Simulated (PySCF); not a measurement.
# Structure from NMR data

Molecular formula: C4H6O2. Simulated spectra:

1H NMR (500 MHz, computed): δ 4.47 (quint of d, J = 6.3, 3.9 Hz, 1H), 3.42 (dd, J = 16.8, 6.1 Hz, 1H), 2.82 (dd, J = 16.8, 3.9 Hz, 1H), 1.49 (d, J = 6.3 Hz, 3H).

13C{1H} NMR (computed): δ 170.5 (C), 67.6 (CH), 47.8 (CH2), 23.2 (CH3).

Theoretical values (PySCF): geometry: GFN2-xTB, J: B3LYP/pcJ-1 (without the spin–dipole term), σ from GIAO-PBE0/pcSseg-1. Non-relativistic, no solvent model, one conformer, one averaged value for each set of equivalent atoms.

Shifts are taken against calculated references (same method and geometry level): 1H (31.72 ppm) and 13C (186.93 ppm) vs TMS.

Task: Which of these isomers gave the spectra?
A. O=C(O)C1CC1
B. CCOC=C=O
C. C[C@H]1CC(=O)O1
D. C=COC(C)=O

Result: C. 

1. Rings plus π bonds: 2 (1 ring in the answer).
2. 4 carbon signals for 4 carbons: no two carbons are equivalent.
3. Carbon types of the structure: 1 × C, 1 × CH, 1 × CH2, 1 × CH3, which accounts for all hydrogens.
4. δC 170.5: ester carbonyl carbon; it is a carbonyl in resonance with an O or N lone pair, the region of acids, esters and amides.
5. δC 67.6: sp3 CH bonded to O; pulled downfield by the heteroatom.
6. δC 47.8: sp3 CH2 α to a carbonyl; α to the electron-withdrawing carbonyl group.
7. δC 23.2: methyl carbon; aliphatic region, no heteroatom directly attached.
8. δH 4.47: hydrogen on an sp3 CH bonded to O; its carbon carries O, hence the downfield position.
9. The protons at 2.82 and 3.42 share a coupling of 16.8 Hz (geminal).
10. The protons at 1.49 and 4.47 share a coupling of 6.3 Hz (vicinal).

The others: C=COC(C)=O has carbons computed at 172.4, 149.3, 101.1, 23.2; CCOC=C=O would give 3 signals for carbon-bound and other non-exchanging H, not 4; O=C(O)C1CC1 would give 3 carbon signals, not 4.

Multiplet labels drop couplings under 1 Hz and merge nearly equal ones. Unscaled 3J(H,H) at this level run about 10 % above measured values. Shifts are as computed. Against solution values, carbons near 30 ppm lie about +3 ppm off and those near 130 ppm about +5 ppm. Of 1211 compounds with measured shifts, 218 miss one by over three times the rms of a fit or turn the order of signals round; such compounds aren't used in these exercises. Only one conformer was computed, so three-bond couplings in flexible chains and rings are approximate.

Wall times with 12 atoms in the input: PBE0/pcSseg-1 NMR shielding (4 runs), 11 to 20 s each; B3LYP/pcJ-1 indirect spin-spin coupling, 33 s. They ran on one thread of Intel Xeon at 2.7 GHz (where recorded). Each time covers all that its run computed. Some hosts were shared with other jobs, which can slow a run.
